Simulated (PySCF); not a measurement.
# The 18-electron isoelectronic series, spin-free X2C

All values are computed (PySCF 2.14, energy differences of UHF-based or UKS calculations, no spin-orbit coupling). Each ion has its own even-tempered basis scaled to its charge (23s15p6d5f for the first); frozen: 1s2. Ionisation energies in eV, correlation energies of the ion in mhartree.

| ion | configuration | UHF | LDA | PBE | PBE0 | r2SCAN | MP2 (outer shells) | CCSD (outer shells) | E_corr MP2 | E_corr CCSD(T) | NIST (with spin-orbit, Breit and QED) |
| --- | --- | --- | --- | --- | --- | --- | --- | --- | --- | --- | --- |
| Ar | [Ar] (1S) | 14.571 | 15.987 | 15.705 | 15.715 | 15.767 | 15.360 | n/a | -518.2 | n/a | 15.760 |
| Mn(7+) | [Ar] (1S) | 194.56 | 196.00 | 195.73 | 195.86 | 196.08 | 195.43 | 195.29 | -570.8 | -585.2 | 195.5 ± 0.3 (s) |
| Ge(14+) | [Ar] (1S) | 528.76 | 530.24 | 530.05 | 530.20 | 530.51 | 529.68 | 529.55 | -596.9 | -609.7 | 527.9 ± 1.6 (s) |
| Zr(22+) | [Ar] (1S) | 1097.5 | 1098.9 | 1098.8 | 1099.0 | 1099.4 | 1098.4 | 1098.2 | -607.1 | -618.0 | 1092 ± 3 (s) |
| Ag(29+) | [Ar] (1S) | 1760.7 | 1762.0 | 1762.1 | 1762.3 | 1762.8 | 1761.6 | 1761.5 | -626.1 | -636.8 | 1747 ± 5 (s) |
| Xe(36+) | [Ar] (1S) | 2581.7 | 2582.9 | 2583.1 | 2583.3 | 2584.0 | 2582.7 | 2582.6 | -641.8 | -652.0 | 2556 ± 5 (t) |
| Pm(43+) | [Ar] (1S) | 3564.7 | 3565.6 | 3566.1 | 3566.3 | 3567.1 | 3565.8 | 3565.7 | -657.0 | -666.6 | 3519 ± 4 (t) |
| Re(57+) | [Ar] (1S) | 6038.0 | 6038.3 | 6039.2 | 6039.4 | 6040.6 | 6039.1 | 6039.1 | -697.7 | -706.5 | 5919 ± 6 (t) |
| Pb(64+) | [Ar] (1S) | 7541.8 | 7541.7 | 7542.8 | 7543.1 | 7544.5 | 7543.0 | 7542.9 | -715.2 | -723.2 | 7362 ± 24 (t) |
| Ac(71+) | [Ar] (1S) | 9235.1 | 9234.5 | 9235.9 | 9236.3 | 9237.9 | 9236.3 | 9236.3 | -740.1 | -747.5 | 8970 ± 60 (t) |
| Cm(78+) | [Ar] (1S) | 11128.3 | 11127.3 | 11129.0 | 11129.4 | 11131.3 | 11129.7 | 11129.7 | -771.1 | -778.2 | 10760 ± 120 (t) |
| Lr(85+) | [Ar] (1S) | 13234.0 | 13232.5 | 13234.5 | 13235.0 | 13237.2 | 13235.5 | 13235.4 | -785.8 | -791.3 | 12710 ± 220 (t) |
| Ds(92+) | [Ar] (1S) | 15567.2 | n/a | n/a | n/a | n/a | 15568.7 | 15568.6 | n/a | -817.9 | 14800 ± 400 (t) |

(1) Interpolate the row of Er(50+).

Each ion has its own basis, which adds noise of up to about 0.1 % along the series.

NIST values marked (s) are semi-empirical, (t) theoretical. Open shells are high-spin determinants of the terms that Hund's rules give.

Spin-orbit coupling of the open shells is absent from the calculated values and included in NIST's; it grows fast with Z.

## Answers

(1) configuration [Ar] (1S); UHF 4714.8; LDA 4715.4; PBE 4716.1; PBE0 4716.3; r2SCAN 4717.3; MP2 (outer shells) 4715.8; CCSD (outer shells) 4715.8; E_corr MP2 -680.2; E_corr CCSD(T) -689.8; NIST (with spin-orbit, Breit and QED) 4639 ± 4 (t).
